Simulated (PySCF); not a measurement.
Spectrum to structure. The calculation used TDDFT PBE0/def2-SVPD, vertical, gas phase, core orbitals frozen in the response in PySCF. Geometries: PBE0-D3(BJ)/def2-SVP, one conformer each.

| state | E (eV) | f | main configurations (H = HOMO, L = LUMO) |
| --- | --- | --- | --- |
| S1 | 5.53 | 0.0019 | H→L (99%) |
| S2 | 6.89 | 0.039 | H→L+1 (97%) |
| S3 | 7.92 | 0.0010 | H-1→L+1 (97%) |
| S4 | 7.95 | 0.043 | H→L+2 (78%), H-1→L (10%), H→L+3 (9%) |
| S5 | 8.08 | 0.104 | H-1→L (50%), H→L+3 (45%) |
| S6 | 8.54 | 0.241 | H→L+3 (41%), H-1→L (31%), H→L+2 (20%) |
| S7 | 8.64 | 0.0001 | H-2→L (93%) |
| S8 | 8.77 | 0.056 | H→L+4 (94%) |
| S9 | 9.00 | 0.019 | H-1→L+2 (80%), H-1→L+3 (15%) |
| S10 | 9.21 | 0.0007 | H→L+5 (90%) |

Orbital energies (eV): HOMO-3 -10.95, HOMO-2 -10.37, HOMO-1 -8.54, HOMO -7.45, LUMO 0.09, LUMO+1 0.58, LUMO+2 1.66.

Task: Which candidate is it? All have the formula C3H7N.
A. `NCC=C`
B. `C=NCC`
C. `CC(C)=N`

Result: C. Its S1 lies at 5.53 eV; the nearest of the others has S1 at 5.90 eV. S1 is HOMO→LUMO (99%). Löwdin shares by element: HOMO nitrogen 62%, carbon 20% or more, hydrogen 9% or more; LUMO carbon 47%, nitrogen 35% (atoms not listed hold the other 19%). At the same level the other candidates give, for their lowest levels:
- `C=CCN`: 5.90 eV (f 0.020); 6.65 eV (f 0.009); 7.28 eV (f 0.165); 7.38 eV (f 0.104); 7.64 eV (f 0.031); T1 4.35 eV; HOMO -7.01, LUMO 0.16 eV
- `C=NCC`: 4.91 eV (f 0.001); 7.14 eV (f 0.041); 7.62 eV (f 0.068); 7.74 eV (f 0.099); 7.96 eV (f 0.130); T1 4.04 eV; HOMO -7.31, LUMO -0.36 eV
Triplets come from the Tamm–Dancoff approximation.

Timing: 3 timed runs behind this (TDDFT PBE0/def2-SVPD; inputs of 11 atoms) took 20 to 48 s of wall time each, on one thread of Arm Neoverse N1 or Arm Neoverse V1 (where recorded). Some hosts were shared with other jobs, which can slow a run.
